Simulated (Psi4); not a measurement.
**wB97X/def2-TZVPP run of H2S2 (SMILES SS)**

What is the vertical ionisation energy of H2S2 at wB97X/def2-TZVPP? 

The calculation is run with Psi4 1.11.

2 further runs of the same task are left out: 2 set aside as unsound or not needed.

## 1. The structure to begin with

H2S2 has 4 atoms, charge 0, and is taken as a singlet. SMILES: `SS`. Geometry: relaxed at PBE0-D4/def2-TZVP.

Bond lengths: S1–S2 2.046 Å, S1–H3 1.347 Å, S2–H4 1.347 Å. Angles: S1–S2–H4 98.6°, S2–S1–H3 98.6°.

## 2. Energy and gradient at wB97X/def2-TZVPP

File job.dat:

```
memory 2200 MB

molecule mol {
  S      1.48245235    -1.49139075     0.31499845
  S      0.11379931     2.11944123     0.12729195
  H     -0.42598206    -2.55602466     1.61926852
  H     -1.17028849     1.92799308    -2.06159672
  units au
  symmetry c1
  no_reorient
  no_com
}

set {
  basis                def2-TZVPP
  puream               true
  e_convergence        1e-09
  d_convergence        1e-08
  scf_type             pk
  dft_radial_points    99
  dft_spherical_points 590
}

gradient("wb97x")
```

Run with:

```
$ psi4 job.dat job.out -n 1
```

job.out:

```text
[...]
  Running in c1 symmetry.
[...]
  Nuclear repulsion =   85.443143548822519
[...]
  Multiplicity = 1
[...]
  Nalpha       = 17
  Nbeta        = 17
[...]
    Number of basis functions: 112
[...]
   @RKS iter   1:  -797.55924156784499   -2.14176e-01   3.83551e-03 DIIS/ADIIS
[...]
   @RKS iter  11:  -797.60387960704850   -1.95541e-11   5.61503e-09 DIIS
[...]
    Orbital Energies [Eh]
    ---------------------
    Doubly Occupied:
       1A    -88.868205     2A    -88.868203     3A     -8.055133
       4A     -8.055063     5A     -6.018188     6A     -6.017957
       7A     -6.013418     8A     -6.013367     9A     -6.006822
      10A     -6.006822    11A     -0.940482    12A     -0.792684
      13A     -0.562283    14A     -0.516202    15A     -0.460373
      16A     -0.365814    17A     -0.364153
[...]
  @RKS Final Energy:  -797.60387960704850
   => Energetics <=
    Nuclear Repulsion Energy =             85.4431435488225191
    One-Electron Energy =               -1271.3381416837860343
    Two-Electron Energy =                 427.8430418889177531
    DFT Exchange-Correlation Energy =     -39.5519233610028067
    Empirical Dispersion Energy =           0.0000000000000000
    VV10 Nonlocal Energy =                  0.0000000000000000
    Total Energy =                       -797.6038796070486114
[...]
 Multipole Moments:
 ------------------------------------------------------------------------------------
     Multipole            Electronic (a.u.)      Nuclear  (a.u.)        Total (a.u.)
 ------------------------------------------------------------------------------------
 L = 1.  Multiply by 2.5417464519 to convert [e a0] to [Debye]
 Dipole X            :        -24.3960028           23.9437560           -0.4522467
 Dipole Y            :         -9.5987109            9.4207761           -0.1779348
 Dipole Z            :         -6.7596297            6.6343182           -0.1253115
 Magnitude           :                                                    0.5018873
[...]
  -Total Gradient:
     Atom            X                  Y                   Z
    ------   -----------------  -----------------  -----------------
       1        0.003320091832     0.000190191483    -0.001698585092
       2        0.001430982459     0.001678699063     0.003018023130
       3       -0.002745870348    -0.001758629709     0.001954509470
       4       -0.001959345570    -0.000092215163    -0.003261430525
[...]
```

Wall time 35 s (1 thread of Intel Xeon Platinum 8259CL at 2.50GHz (Skylake/Cascade Lake), shared host); peak memory 0.95 GiB.

## 3. The doublet cation: a single-point energy at U-wB97X/def2-TZVPP

File calc.in:

```
memory 2200 mb

molecule {
  1 2
  S      1.48245235    -1.49139075     0.31499845
  S      0.11379931     2.11944123     0.12729195
  H     -0.42598206    -2.55602466     1.61926852
  H     -1.17028849     1.92799308    -2.06159672
  units au
  symmetry c1
}

set reference uks
set puream true
set e_convergence 1e-09
set d_convergence 1e-08
set scf_type pk
set dft_radial_points 99
set dft_spherical_points 590
set maxiter 100

e, wfn = energy("wb97x/def2-TZVPP", return_wfn=True)
oeprop(wfn, "MAYER_INDICES", "DIPOLE", "QUADRUPOLE", title="WB97X")
print_variables()
```

Run with:

```
$ psi4 -i calc.in -o calc.out -n 1
```

calc.out:

```text
[...]
  Running in c1 symmetry.
[...]
  Nuclear repulsion =   85.443143548822533
[...]
  Multiplicity = 2
[...]
  Nalpha       = 17
  Nbeta        = 16
[...]
    Number of basis functions: 112
[...]
   @UKS iter   1:  -797.19146250426195    1.53577e-01   3.33885e-03 DIIS/ADIIS
[...]
   @UKS iter  15:  -797.23344703758153   -7.29869e-11   9.50928e-09 DIIS
[...]
   @S^2 Observed:                7.615371750E-01
[...]
    Orbital Energies [Eh]
    ---------------------
    Alpha Occupied:
       1A    -89.172921     2A    -89.172902     3A     -8.356107
       4A     -8.356034     5A     -6.318413     6A     -6.318186
       7A     -6.315794     8A     -6.315768     9A     -6.310335
      10A     -6.310297    11A     -1.229609    12A     -1.080024
      13A     -0.835452    14A     -0.798174    15A     -0.734461
      16A     -0.661596    17A     -0.647648
    Alpha Virtual:
      18A     -0.212467    19A     -0.133883    20A     -0.128617
      21A      0.028236    22A      0.045401    23A      0.047779
      24A      0.071122    25A      0.086336    26A      0.104220
[...]
  @UKS Final Energy:  -797.23344703758153
   => Energetics <=
    Nuclear Repulsion Energy =             85.4431435488225333
    One-Electron Energy =               -1261.5029065196017655
    Two-Electron Energy =                 418.2192369448040949
    DFT Exchange-Correlation Energy =     -39.3929210116063828
    Empirical Dispersion Energy =           0.0000000000000000
    VV10 Nonlocal Energy =                  0.0000000000000000
    Total Energy =                       -797.2334470375815272
[...]
 Multipole Moments:
 ------------------------------------------------------------------------------------
     Multipole            Electronic (a.u.)      Nuclear  (a.u.)        Total (a.u.)
 ------------------------------------------------------------------------------------
 L = 1.  Multiply by 2.5417464519 to convert [e a0] to [Debye]
 Dipole X            :          0.8612178           -1.5340099           -0.6727921
 Dipole Y            :          0.3389695           -0.6035486           -0.2645791
 Dipole Z            :          0.2386385           -0.4250601           -0.1864215
 Magnitude           :                                                    0.7465951
 L = 2.  Multiply by 1.3450342976 to convert [e a0^2] to [Debye ang]
 Quadrupole XX       :        -36.3834683           20.1282250          -16.2552432
 Quadrupole XY       :         37.8674102          -39.2902284           -1.4228182
[...]
```

Run time: 34 s. Hardware: 1 thread of Intel Xeon Platinum 8259CL at 2.50GHz (Skylake/Cascade Lake), shared host; peak memory 0.95 GiB.

## 4. Summary of results

Level: wB97X/def2-TZVPP.

```
                                          quantity          value
                        singlet H2S2: total energy  -797.60388 Eh
                       singlet H2S2: dipole moment         1.28 D
                         singlet H2S2: HOMO energy       -9.91 eV
                         singlet H2S2: LUMO energy        1.32 eV
                       singlet H2S2: HOMO–LUMO gap       11.23 eV
            singlet H2S2: largest force on an atom     0.196 eV/Å
                      doublet cation: total energy  -797.23345 Eh
doublet cation: HOMO energy (highest over α and β)      -16.52 eV
 doublet cation: LUMO energy (lowest over α and β)      -10.25 eV
                              doublet cation: ⟨S²⟩          0.762
vertical ionisation energy (to the doublet cation)      10.080 eV
```

**Reading.** Removing an electron at fixed nuclei costs 10.08 eV (232 kcal/mol). The negative HOMO energy of the first species, 9.91 eV, lies 0.17 eV below that difference.
